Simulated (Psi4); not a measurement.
# SiNH3 (SMILES [N][SiH3]): an attempt with Psi4

Aim: the energy of SiNH3.

The calculation is run with Psi4 1.11.

1 further run of the same task is left out (set aside as unsound or not needed).

### Step 1. The molecule

The species is SiNH3 (5 atoms), meant as a triplet with charge 0. As SMILES, `[N][SiH3]`. The shape is that of a GFN2-xTB optimisation.

Bond lengths: N1–Si2 1.655 Å, Si2–H3 1.476 Å, Si2–H4 1.476 Å, Si2–H5 1.476 Å. Angles: N1–Si2–H3 111.3°, N1–Si2–H4 111.1°, N1–Si2–H5 111.1°, H3–Si2–H4 107.7°, H3–Si2–H5 107.7°, H4–Si2–H5 107.7°.

### Step 2. The job

job.inp

```
memory 1600 MB

molecule mol {
  0 3
  N     -2.90380985     0.63179214     0.90614257
  Si     0.01935080    -0.00442196    -0.00721875
  H      0.12273771    -0.59186222    -2.73139124
  H      1.04898697    -2.19771369     1.37422774
  H      1.71273438     2.16220573     0.45823969
  units au
}

set {
  reference uhf
  scf_type disk_df
  mp2_type conv
  orbital_optimizer_package ooo
  freeze_core -2
  s_orthogonalization canonical
}

result, w = energy("scs-omp2/heavy-aug-cc-pVDZ", return_wfn=True)
print_variables()
```

Launch:

```bash
$ psi4 job.inp job.out -n 1
```

job.out:

```text
Psi4 1.11 release

   => Loading Basis Set <=

    Name: HEAVY-AUG-CC-PVDZ
    Role: ORBITAL
    Keyword: BASIS

         ---------------------------------------------------------
                                   SCF
                              UHF Reference
                        1 Threads,   1525 MiB Core
         ---------------------------------------------------------

  ==> Geometry <==

    Molecular point group: c1
    Full point group: C1

    Geometry (in Bohr), charge = 0, multiplicity = 3:

       Center              X                  Y                   Z               Mass
    ------------   -----------------  -----------------  -----------------  -----------------
         N           -2.076899089364     0.452005140094     0.648809887436    14.003074004430
         SI           0.846261560636    -0.184208959906    -0.264551432564    27.976926534650
         H            0.949648470636    -0.771649219906    -2.988723922564     1.007825032230
         H            1.875897730636    -2.377500689906     1.116895057436     1.007825032230
         H            2.539645140636     1.982418730094     0.200907007436     1.007825032230

  Running in c1 symmetry.

[... 83 lines left out ...]
   @DF-UHF iter   2:  -344.98022945049763   -1.34380e-01   4.77365e-03 EDIIS+DIIS
[... 3 lines left out ...]
   @DF-UHF iter   6:  -345.05742748387820   -2.72431e-04   7.79065e-05 DIIS
[... 3 lines left out ...]
   @DF-UHF iter  10:  -345.05749319458039   -7.86164e-08   7.15212e-07 DIIS
[... 3 lines left out ...]
   @DF-UHF iter  14:  -345.05749320011961   -3.67208e-11   3.42805e-08 DIIS
[... 3 lines left out ...]
  Energy and wave function converged.
[... 6 lines left out ...]
   @S   Expected:                1.000000000E+00
[... 48 lines left out ...]
    Nuclear Repulsion Energy =             51.3550408954748292
[... 26 lines left out ...]
 Dipole X            :         -2.2021260            2.6745596            0.4724336
[... 35 lines left out ...]
  CCL_ENERGY                    => (empty)
[... 55 lines left out ...]
  MAX_MOGRAD_CONVERGENCE        => (empty)
[... 52 lines left out ...]
  R_CONVERGENCE                 => (empty)
[... 18 lines left out ...]
 ==============================================================================
 ==============================================================================
 ==============================================================================

                             OMP2 (OO-MP2)

 ==============================================================================
 ==============================================================================
 ==============================================================================

	For this energy convergence, default RMS orbital gradient is:     3.16e-07
	For this energy convergence, default MAX orbital gradient is:     2.00e-06
	MO spaces per irreps...

	IRREP   FC   AOCC  BOCC  AVIR    BVIR  FV
	==========================================
	   A     1    12    10    52     54     0
	==========================================

RuntimeError: Frozen core/virtual not implemented in Orbital-optimized methods

Printing out the relevant lines from the Psithon --> Python processed input file:
    core.set_global_option("SCF_TYPE", "disk_df")
    core.set_global_option("MP2_TYPE", "conv")
    core.set_global_option("ORBITAL_OPTIMIZER_PACKAGE", "ooo")
    core.set_global_option("FREEZE_CORE", -2)
    core.set_global_option("S_ORTHOGONALIZATION", "canonical")
--> result, w = energy("scs-omp2/heavy-aug-cc-pVDZ", return_wfn=True)
    print_variables()

!-------------------------------------------------------------------!
!                                                                   !
!  Frozen core/virtual not implemented in Orbital-optimized methods !
!                                                                   !
!-------------------------------------------------------------------!

    Psi4 run time: 0:00:02.18
```

It took 3.3 s on 1 thread of Intel Xeon Platinum 8259CL at 2.50GHz (Skylake/Cascade Lake), shared host; peak memory 0.27 GiB.

### Step 3. Reading the log

The program broke off before the end.

The log says `RuntimeError: Frozen core/virtual not implemented in Orbital-optimized methods`. As typed, the program can't run this.
